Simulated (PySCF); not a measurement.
PBE against PBE0 for organic and small non-metal molecules: dipole moment.

Values in D, from PySCF. Where two bases are given, the first is that of PBE. PBE0 is a level with its own limits.

```
system                                   basis   PBE  PBE0  PBE − PBE0
-----------------------------------  ---------  ----  ----  ----------
ethanethiol singlet                  def2-TZVP  1.61  1.66       -0.05
alpha-methylstyrene singlet           def2-SVP  0.38  0.36        0.02
sulfur tetrafluoride singlet         def2-TZVP  0.67  0.78       -0.11
dimethyl sulfide singlet             def2-TZVP  1.51  1.58       -0.06
ethylene carbonate singlet           def2-TZVP  5.12  5.33       -0.21
2-phenylbenzoxazole singlet           def2-SVP  1.08  1.10       -0.02
cyclopentadiene singlet              def2-TZVP  0.53  0.49        0.03
c1cc(-c2cc3sccc3s2)ccn1 singlet       def2-SVP  3.05  2.99        0.07
c1ccncc1 singlet                     def2-TZVP  2.13  2.19       -0.05
C=CCCC(=O)OC singlet                  def2-SVP  1.56  1.60       -0.04
CO/C=C\c1ccccc1 singlet               def2-SVP  2.49  2.46        0.02
CC(C)(C)c1ccc(C(F)(F)F)s1 singlet     def2-SVP  3.51  3.82       -0.31
CC(C)c1cccc(C#N)c1 singlet            def2-SVP  4.61  4.76       -0.15
c1cc2sc(-c3cc4sccc4s3)cc2s1 singlet   def2-SVP  0.03  0.01        0.02
O=S=O singlet                        def2-TZVP  1.61  1.77       -0.16
F singlet                            def2-TZVP  1.88  1.93       -0.05
C#Cc1ccc(OC)s1 singlet               def2-TZVP  1.86  1.69        0.17
O=Cc1ccc(-c2ccco2)cc1 singlet         def2-SVP  4.31  4.19        0.12
O=Cc1ccc(O)s1 singlet                def2-TZVP  3.60  3.50        0.10
CCCCN singlet                        def2-TZVP  1.34  1.40       -0.05
CSCC#N singlet                       def2-TZVP  3.25  3.31       -0.06
```

What do these rows say about the size and sign of the difference from PBE0?

The mean difference from PBE0 is -0.04 D (median -0.05) and the mean absolute one 0.09 D (median 0.06); PBE lies above in 8 and below in 13 of 21 cases. It is closest for c1cc2sc(-c3cc4sccc4s3)cc2s1 singlet (0.02), 2-phenylbenzoxazole singlet (-0.02), alpha-methylstyrene singlet (0.02) and furthest off for CC(C)(C)c1ccc(C(F)(F)F)s1 singlet (-0.31), ethylene carbonate singlet (-0.21), C#Cc1ccc(OC)s1 singlet (0.17).
